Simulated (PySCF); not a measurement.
Structure with atom numbers: `[CH3:1][C:2]([CH3:3])([F:4])[Cl:5]`; H(Xn) means a hydrogen on atom n.

[PySCF 2.14.0 with density-fitted response routines: shieldings: GIAO B97-2/pcSseg-2; structure optimised with PBE0-D3(BJ)/def2-TZVP; no solvent; one computed conformer; equivalent nuclei averaged; no relativistic terms]

Question: Predict the 2D correlation tables (HSQC, COSY, HMBC).

Answer: 

HSQC (one-bond C–H):
| δH | δC |
| --- | --- |
| 1.80 (H(C1)/H(C3)) | 34.3 (C1/C3) |

HMBC (two and three bonds, from the bond graph):
| δH | δC |
| --- | --- |
| 1.80 (H(C1)/H(C3)) | 122.8 (C2), 34.3 (C1/C3) |

No COSY cross peaks are expected.

δ = σ(ref) − σ, references computed at the same level: TMS for 1H (σ = 31.64 ppm) and 13C (σ = 185.38 ppm).

Carbons that carry Cl, above all several Cl atoms, come out too deshielded, partly because spin–orbit coupling is missing. Shifts are as computed. Against solution values, carbons near 30 ppm lie about +3 ppm off and those near 130 ppm about +7 ppm; carbons on Cl a further +5 ppm. Of 1211 compounds with measured shifts, 218 miss one by over three times the rms of a fit or turn the order of signals round; such compounds aren't used in these exercises.

Timing: the B97-2/pcSseg-2 NMR shielding run behind this (11 atoms in its input) took 16 s on one thread of AMD EPYC 9R45, with a peak memory of 0.99 GiB. The host was shared with other jobs.
